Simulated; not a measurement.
1T (CdI2-type) SnS2, treated with r²SCAN+rVV10 (PAW).

Rigid layers of the crystal as relaxed at this level are moved apart or together:

| run | k mesh | layer repeat (Å) | energy against free layers (meV/Å²) | gap on the mesh (eV) |
|---|---|---|---|---|
| 1 | 12×12×6 | 5.6 | -13.17 | 1.326 |
| 2 | 12×12×6 | 5.75 | -15.13 | 1.519 |
| 3 | 12×12×6 | 5.9 | -15.92 | 1.701 |
| 4 | 12×12×6 | 6.1 | -15.75 | 1.858 |
| 5 | 12×12×6 | 6.4 | -14.09 | 1.886 |
| 6 | 12×12×6 | 6.9 | -10.35 | 1.908 |
| 7 | 12×12×4 | 7.9 | -5.04 | 1.939 |
| 8 | 12×12×4 | 9.9 | -1.58 | 1.953 |

The lowest energy of these points lies at a layer repeat of 5.90 Å.

Spin–orbit coupling is not included.
